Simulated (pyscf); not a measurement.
Structures and frequencies: ωB97X-D3(BJ)/def2-SVP in PySCF.

Problem. For HCl + H₃Si–O–Hf(Cl)(Cl)–Cl -> Cl–Hf(Cl)(Cl)–Cl + HO–SiH₃, a four-centre exchange (singlet surface; Cl–H, Hf–O broken, Cl–Hf, H–O formed), PBE/def2-TZVP gives ΔE‡ = 2.7 kcal/mol and ΔE = +0.5 kcal/mol (zero: the separated reactants). In which direction and how far do r²SCAN/def2-TZVP, B3LYP-D3(BJ)/def2-TZVP, ωB97M-D3(BJ)/def2-TZVP move these?

Solution. r²SCAN: ΔE‡ = 0.9 kcal/mol, ΔE = +0.9 kcal/mol; B3LYP-D3(BJ): ΔE‡ = 2.5 kcal/mol, ΔE = +2.3 kcal/mol; ωB97M-D3(BJ): ΔE‡ = 3.9 kcal/mol, ΔE = +2.2 kcal/mol. PBE's barrier lies among them. Its reaction energy lies under all of them, by 0.4 to 1.8 kcal/mol. On the reactant side the descent ends in an adduct with a Cl–Hf contact, 5.9 kcal/mol under the separated species and 4.3 kcal/mol under the saddle at ωB97X-D3(BJ)/def2-TZVP. On the product side the descent ends in an adduct with a Hf–O contact, 18.3 kcal/mol under the separated species and 16.7 kcal/mol under the saddle at ωB97X-D3(BJ)/def2-TZVP. What is counted as formed (Cl–Hf) is already present as a longer contact in the reactant adduct; forming that adduct is a step of its own. What is counted as broken (Hf–O) persists as a longer contact in the product adduct; parting that adduct is a step of its own. At ωB97X-D3(BJ)/def2-TZVP the barrier from the zero used here is -1.6 kcal/mol. One saddle was located; it need not be the lowest between these sides. Elements past Kr carry the def2 core potentials, without spin-orbit coupling.
